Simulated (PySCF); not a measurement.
# BH3Cl− (SMILES [H][B-]([H])([H])Cl) at CCSD(T)/STO-6G

What is the vertical ionisation energy of BH3Cl− at CCSD(T)/STO-6G? 

The results are computed with PySCF 2.14.0.

10 further runs of the same task are left out: 1 that didn't finish, 9 set aside as unsound or not needed.

### 1 The system as given

BH3Cl−: 5 atoms, total charge -1, spin state singlet. SMILES: `[H][B-]([H])([H])Cl`. The shape is that of a GFN2-xTB optimisation.

Bond lengths: B1–Cl2 1.875 Å, B1–H3 1.207 Å, B1–H4 1.208 Å, B1–H5 1.207 Å. Angles: Cl2–B1–H3 106.7°, Cl2–B1–H4 106.7°, Cl2–B1–H5 106.7°, H3–B1–H4 112.1°, H3–B1–H5 112.2°, H4–B1–H5 112.1°.

### 2 The energy at CCSD(T)/STO-6G

mol.xyz

```xyz
5

B     -0.001280     0.001630    -0.167010
Cl     0.013600    -0.021140     1.707330
H      1.152300     0.011380    -0.522240
H     -0.586640     1.005700    -0.497000
H     -0.577980    -0.997580    -0.521080
```

run.py

```python
from pyscf import gto, cc

molecule = gto.M(
    atom='mol.xyz',
    basis='sto-6g',
    max_memory=1860,
    verbose=3,
    charge=-1,
)

myscf = molecule.RHF()
myscf.conv_tol = 1e-10
myscf.kernel()
if not myscf.converged:
    myscf = myscf.newton().run(myscf.mo_coeff, myscf.mo_occ)

mycc = cc.CCSD(myscf, frozen=6)
mycc.kernel()
e_t = mycc.ccsd_t()
e_tot = mycc.e_tot + e_t
print('E = %.10f Eh' % e_tot)
```

Run with:

```console
$ OMP_NUM_THREADS=1 python run.py
```

The program printed:

```text
converged SCF energy = -484.324334939008
E(CCSD) = -484.3876455683148  E_corr = -0.06331062930709486
CCSD(T) correction = -0.000363165014404755
E = -484.3880087333 Eh
```

Run time: 1 s. Hardware: 1 thread of Arm Neoverse V1, shared host; peak memory 0.12 GiB.

### 3 Doublet neutral BH3Cl

run.py

```python
from pyscf import gto, cc

mol = gto.M(
    atom=[
    ('B', (-0.001280, 0.001630, -0.167010)),
    ('Cl', (0.013600, -0.021140, 1.707330)),
    ('H', (1.152300, 0.011380, -0.522240)),
    ('H', (-0.586640, 1.005700, -0.497000)),
    ('H', (-0.577980, -0.997580, -0.521080)),
],
    max_memory=1860,
    spin=1,
    basis='sto-6g',
    charge=0,
    verbose=4,
)

mf = mol.UHF()
mf.conv_tol = 1e-10
mf.kernel()
if not mf.converged:
    mf = mf.newton().run(mf.mo_coeff, mf.mo_occ)

mycc = cc.CCSD(mf, frozen=6)
mycc.kernel()
e_t = mycc.ccsd_t()
e_tot = mycc.e_tot + e_t
print('E(%s) = %.9f' % ('CCSD(T)', e_tot))
```

Run with:

```console
$ OMP_NUM_THREADS=1 python run.py
```

The program printed:

```text
PySCF version 2.14.0

[INPUT] num. atoms = 5
[INPUT] num. electrons = 25
[INPUT] charge = 0
[INPUT] spin (= nelec alpha-beta = 2S) = 1
[INPUT] symmetry False subgroup None
[INPUT] Mole.unit = angstrom
[INPUT] Symbol           X                Y                Z      unit          X                Y                Z       unit  Magmom
[INPUT]  1 B     -0.001280000000   0.001630000000  -0.167010000000 AA   -0.002418849439   0.003080253583  -0.315603160064 Bohr   0.0
[INPUT]  2 Cl     0.013600000000  -0.021140000000   1.707330000000 AA    0.025700275294  -0.039948810273   3.226386104254 Bohr   0.0
[INPUT]  3 H      1.152300000000   0.011380000000  -0.522240000000 AA    2.177531413336   0.021505083298  -0.986890571293 Bohr   0.0
[INPUT]  4 H     -0.586640000000   1.005700000000  -0.497000000000 AA   -1.108588933715   1.900497563475  -0.939193883909 Bohr   0.0
[INPUT]  5 H     -0.577980000000  -0.997580000000  -0.521080000000 AA   -1.092223905476  -1.885152987344  -0.984698488988 Bohr   0.0

nuclear repulsion = 42.1397214579777
number of shells = 11
number of NR pGTOs = 102
number of NR cGTOs = 17
basis = sto-6g
ecp = {}

******** <class 'pyscf.scf.uhf.UHF'> ********
method = UHF
initial guess = minao
damping factor = 0
level_shift factor = 0
DIIS = <class 'pyscf.scf.diis.CDIIS'>
diis_start_cycle = 1
diis_space = 8
diis_damp = 0
SCF conv_tol = 1e-10
SCF conv_tol_grad = None
SCF max_cycles = 50
direct_scf = True
direct_scf_tol = 1e-13
number electrons alpha = 13  beta = 12
Set gradient conv threshold to 1e-05
init E= -483.939271660958
[... the frontier-level lines of each cycle are left out ...]


cycle= 1 E= -484.18848666419  delta_E= -0.249  |g|= 0.19  |ddm|= 1.55
cycle= 2 E= -484.237258190495  delta_E= -0.0488  |g|= 0.0709  |ddm|= 0.494
cycle= 3 E= -484.243008664964  delta_E= -0.00575  |g|= 0.0322  |ddm|= 0.118
cycle= 4 E= -484.247611564772  delta_E= -0.0046  |g|= 0.0275  |ddm|= 0.128
cycle= 5 E= -484.25402267159  delta_E= -0.00641  |g|= 0.0222  |ddm|= 0.209
cycle= 6 E= -484.259269740287  delta_E= -0.00525  |g|= 0.00866  |ddm|= 0.275
cycle= 7 E= -484.259454965734  delta_E= -0.000185  |g|= 0.00803  |ddm|= 0.0335
cycle= 8 E= -484.259745960113  delta_E= -0.000291  |g|= 0.00208  |ddm|= 0.0847
cycle= 9 E= -484.259752693301  delta_E= -6.73e-06  |g|= 0.0016  |ddm|= 0.024
cycle= 10 E= -484.259763568367  delta_E= -1.09e-05  |g|= 0.000519  |ddm|= 0.0126
cycle= 11 E= -484.259765661739  delta_E= -2.09e-06  |g|= 0.000565  |ddm|= 0.00675
cycle= 12 E= -484.259767663917  delta_E= -2e-06  |g|= 0.000198  |ddm|= 0.00526
cycle= 13 E= -484.259768036652  delta_E= -3.73e-07  |g|= 4.97e-05  |ddm|= 0.00326
cycle= 14 E= -484.259768046799  delta_E= -1.01e-08  |g|= 1.39e-05  |ddm|= 0.000522
cycle= 15 E= -484.259768047566  delta_E= -7.67e-10  |g|= 4.38e-06  |ddm|= 0.000133
cycle= 16 E= -484.259768047647  delta_E= -8.12e-11  |g|= 2.68e-06  |ddm|= 2.77e-05
Extra cycle  E= -484.25976804768  delta_E= -3.3e-11  |g|= 2.65e-06  |ddm|= 1.01e-05
converged SCF energy = -484.25976804768  <S^2> = 0.75340986  2S+1 = 2.003407

******** <class 'pyscf.cc.uccsd.UCCSD'> ********
CC2 = 0
CCSD nocc = (np.int64(7), np.int64(6)), nmo = (11, 11)
frozen orbitals 6
max_cycle = 50
direct = 0
conv_tol = 1e-07
conv_tol_normt = 1e-06
diis_space = 6
diis_start_cycle = 0
diis_start_energy_diff = 1e+09
Init t2, MP2 energy = -0.047638502259823
Init E_corr(UCCSD) = -0.0476385022761565
cycle = 1  E_corr(UCCSD) = -0.0612568686701342  dE = -0.0136183664  norm(t1,t2) = 0.0544852
cycle = 2  E_corr(UCCSD) = -0.0662696175648752  dE = -0.00501274889  norm(t1,t2) = 0.032455
cycle = 3  E_corr(UCCSD) = -0.0713340589247701  dE = -0.00506444136  norm(t1,t2) = 0.0239796
cycle = 4  E_corr(UCCSD) = -0.0715689062960332  dE = -0.000234847371  norm(t1,t2) = 0.0125588
cycle = 5  E_corr(UCCSD) = -0.0717070746427253  dE = -0.000138168347  norm(t1,t2) = 0.00218024
cycle = 6  E_corr(UCCSD) = -0.0716741144773991  dE = 3.29601653e-05  norm(t1,t2) = 0.000590518
cycle = 7  E_corr(UCCSD) = -0.0716699045931705  dE = 4.20988423e-06  norm(t1,t2) = 0.000220776
cycle = 8  E_corr(UCCSD) = -0.0716750616725423  dE = -5.15707937e-06  norm(t1,t2) = 0.000133476
cycle = 9  E_corr(UCCSD) = -0.0716785729042936  dE = -3.51123175e-06  norm(t1,t2) = 8.82555e-05
cycle = 10  E_corr(UCCSD) = -0.071676129717874  dE = 2.44318642e-06  norm(t1,t2) = 5.25121e-05
cycle = 11  E_corr(UCCSD) = -0.0716745882546627  dE = 1.54146321e-06  norm(t1,t2) = 2.25322e-05
cycle = 12  E_corr(UCCSD) = -0.0716749615851671  dE = -3.73330504e-07  norm(t1,t2) = 8.54993e-06
cycle = 13  E_corr(UCCSD) = -0.0716752318147559  dE = -2.70229589e-07  norm(t1,t2) = 5.73121e-06
cycle = 14  E_corr(UCCSD) = -0.0716752187303246  dE = 1.30844313e-08  norm(t1,t2) = 5.39912e-06
cycle = 15  E_corr(UCCSD) = -0.0716751813930475  dE = 3.73372771e-08  norm(t1,t2) = 5.35355e-06
cycle = 16  E_corr(UCCSD) = -0.0716751758691327  dE = 5.52391483e-09  norm(t1,t2) = 5.33845e-06
cycle = 17  E_corr(UCCSD) = -0.0716751717165909  dE = 4.15254173e-09  norm(t1,t2) = 5.33382e-06
cycle = 18  E_corr(UCCSD) = -0.0716751722939985  dE = -5.77407525e-10  norm(t1,t2) = 5.33102e-06
cycle = 19  E_corr(UCCSD) = -0.0716751576407788  dE = 1.46532197e-08  norm(t1,t2) = 5.32969e-06
cycle = 20  E_corr(UCCSD) = -0.0716751568887083  dE = 7.52070503e-10  norm(t1,t2) = 5.3126e-06
cycle = 21  E_corr(UCCSD) = -0.0716751796867191  dE = -2.27980108e-08  norm(t1,t2) = 5.21884e-06
cycle = 22  E_corr(UCCSD) = -0.0716754427981317  dE = -2.63111413e-07  norm(t1,t2) = 5.02561e-06
cycle = 23  E_corr(UCCSD) = -0.0716754711751689  dE = -2.83770372e-08  norm(t1,t2) = 3.70036e-06
cycle = 24  E_corr(UCCSD) = -0.0716752783170058  dE = 1.92858163e-07  norm(t1,t2) = 2.74614e-06
cycle = 25  E_corr(UCCSD) = -0.0716752134144347  dE = 6.4902571e-08  norm(t1,t2) = 1.26426e-06
cycle = 26  E_corr(UCCSD) = -0.0716752110779208  dE = 2.33651397e-09  norm(t1,t2) = 4.64414e-07
UCCSD converged
E(UCCSD) = -484.3314432587576  E_corr = -0.07167521107792077
UCCSD(T) correction = -0.000917095749432977
E(CCSD(T)) = -484.332360355
```

Run time: 1.3 s. Hardware: 1 thread of Arm Neoverse V1, shared host; peak memory 0.12 GiB.

### 4 What came out

At CCSD(T)/STO-6G, 6 core orbitals frozen:

| quantity | value |
| --- | --- |
| singlet BH3Cl−: total energy | -484.38801 Eh |
| singlet BH3Cl−: HOMO energy (Hartree–Fock orbitals) | -2.18 eV |
| singlet BH3Cl−: LUMO energy (Hartree–Fock orbitals) | 20.88 eV |
| singlet BH3Cl−: HOMO–LUMO gap (to an unbound level, set by the basis) | 23.06 eV |
| singlet BH3Cl−: correlation energy (6 core orbitals frozen) | -63.7 mEh |
| singlet BH3Cl−: (T) correction | -0.36 mEh |
| singlet BH3Cl−: T1 diagnostic | 0.005 |
| doublet neutral BH3Cl: total energy | -484.33236 Eh |
| doublet neutral BH3Cl: dipole moment (Hartree–Fock density) | 2.35 D |
| doublet neutral BH3Cl: HOMO energy (Hartree–Fock orbitals) (highest over α and β) | -10.65 eV |
| doublet neutral BH3Cl: LUMO energy (Hartree–Fock orbitals) (lowest over α and β) | -1.27 eV |
| doublet neutral BH3Cl: correlation energy (6 core orbitals frozen) | -72.6 mEh |
| doublet neutral BH3Cl: (T) correction | -0.92 mEh |
| doublet neutral BH3Cl: ⟨S²⟩ of the reference determinant | 0.753 |
| doublet neutral BH3Cl: T1 diagnostic | 0.030 |
| vertical detachment energy (to the doublet neutral) | 1.514 eV |

**Reading.** The vertical ionisation energy comes to 1.51 eV (35 kcal/mol). In a minimal basis such a difference can be off by several eV, whatever the method. The triples (singlet BH3Cl−) make up 0.6 % of the correlation energy. Mulliken charges (doublet neutral BH3Cl) of the mean-field density run from -0.09 on H5 to +0.17 on Cl2; they depend strongly on the basis. The triples (doublet neutral BH3Cl) make up 1.3 % of the correlation energy.
